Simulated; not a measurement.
Species: C2H6O, charge 0, singlet. C2H6O (SMILES OCC).
B3LYP-D3(BJ)/def2-TZVP minimum from the program:
```
C
H 1 1.0973
H 1 1.0973 2 107.69
O 1 1.4270 2 110.49 3 -120.76
H 4 0.9624 1 108.87 2 59.54
C 1 1.5131 2 110.09 3 120.04
H 6 1.0909 1 110.47 2 60.81
H 6 1.0909 7 108.30 1 -121.11
H 6 1.0917 7 108.54 8 -117.66
```

Atomisation energy term by term, kcal/mol (programs: the program). Radicals and triplets start from unrestricted determinants; spin-orbit coupling is neglected. Correlated methods leave the cores frozen. Rows without X2C or -DK are non-relativistic. CBS(X,Y): correlation extrapolated as X^-3, Hartree-Fock from the larger set. A bracket is a step between two methods taken in the basis named. 'core' is core correlation in cc-pwCVTZ, 'X2C' scalar relativity in cc-pVTZ-DK, both at CCSD(T). Where a partner has so few electrons that a lower coupled-cluster level is exact, that level stands in.

```
term                                                basis  kcal/mol
-----------------------  --------------------------------  --------
Hartree-Fock                                      cc-pVQZ    596.54
CCSD correlation                     CBS(cc-pVTZ,cc-pVQZ)    202.14
(T)                                  CBS(cc-pVTZ,cc-pVQZ)     10.86
CCSDT(Q) - CCSD(T)                                cc-pVDZ      0.49
core correlation                                cc-pwCVTZ      2.59
scalar relativity                         X2C, cc-pVTZ-DK     -0.65
minus zero-point energy  B3LYP-D3(BJ)/def2-TZVP, harmonic    -49.98
sum: D0                                                       762.0
```
